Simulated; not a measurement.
Input file for the program: R-wB97M-V/def2-TZVPPD on PH3 (SMILES P) with ghost functions, monomers drawn apart or pushed together. Files ending in .json are basis or fitting sets from the Basis Set Exchange.

Input:
```yaml
crystal:
  periodic: [false, false, false]
  atoms:
    - {symbol: P, position_ang: [-0.49586256, -0.55325308, 0.41387255]}
    - {symbol: H, position_ang: [-1.84810845, -0.66957907, 0.01012929]}
    - {symbol: H, position_ang: [-0.16150490, 0.39960014, -0.57888956]}
    - {symbol: H, position_ang: [-0.05445446, -1.66632094, -0.34205956]}
basis:
  gaussian:
    orbitals: def2-TZVPPD.json
    ghost_atoms:
      - {symbol: I, position_ang: [1.06442938, 0.23011545, 6.44191152]}
      - {symbol: H, position_ang: [0.66359149, 0.02576368, 4.87452568]}
hamiltonian:
  xc: {name: wB97M-V}
scf: {lower_state_search: off}
```

The head of its log:

```
Functional definition: wB97M-V
[...]
these checks for a lower state are left out or cut short: stability, starts, cluster_reference, orbital_swaps, neighbouring_geometries, increment
integrals: 0.09 GiB planned
892 factors; their error is unknown
integrals: 0.13 GiB planned
243 factors; integrals over basis functions are off by at most 9.6e-5 eV
mean field: 0.72 GiB planned
mean field evaluation 1: about -9336.4439 eV, gradient 7.1e0 eV
mean field evaluation 2: about -9336.6286 eV, gradient 3.5e0 eV
```

Task: Predict the final total energy.

Result: -343.1159 hartree.
